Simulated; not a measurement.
Species: CF2, charge 0, multiplicity 1. 
Geometry from a B3LYP-D3(BJ)/def2-TZVP optimisation:
SMILES: F[C]F
```xyz
3

F     -1.0201    -0.2528     0.0305
C     -0.0313     0.5961     0.0011
F      1.0410    -0.1446    -0.0312
```
Charge 0, spin multiplicity 1.

Computed values are from the program. Valence correlation only, unless marked. UHF or UKS for open shells. Spin-orbit coupling is left out. Non-relativistic. CBS(X,Y): correlation extrapolated as X^-3; Hartree-Fock from the larger set. The bracket is a focal-point correction in the basis named.

```json
{
  "atomisation energy De": "1082.3 kJ/mol at CCSD(T)/CBS(aug-cc-pVTZ,aug-cc-pVQZ)",
  "vertical ionisation energy (to the doublet)": "12.32 eV at RI-MP2/CBS(aug-cc-pVTZ,aug-cc-pVQZ)+[CCSD(T)-MP2]/aug-cc-pVTZ",
  "vertical_triplet_singlet_gap": "2.79 eV at RI-MP2/CBS(aug-cc-pVTZ,aug-cc-pVQZ)+[CCSD(T)-MP2]/aug-cc-pVTZ",
  "total_energy": "-237.5336 Eh at CCSD(T)/CBS(aug-cc-pVTZ,aug-cc-pVQZ)",
  "dipole_moment": "0.49 D at CCSD(T)/aug-cc-pVDZ",
  "T1 diagnostic": "0.017 at CCSD/aug-cc-pVQZ"
}
```

The Hartree-Fock reference is unstable (checked in the largest basis), which strains HF and MP2.
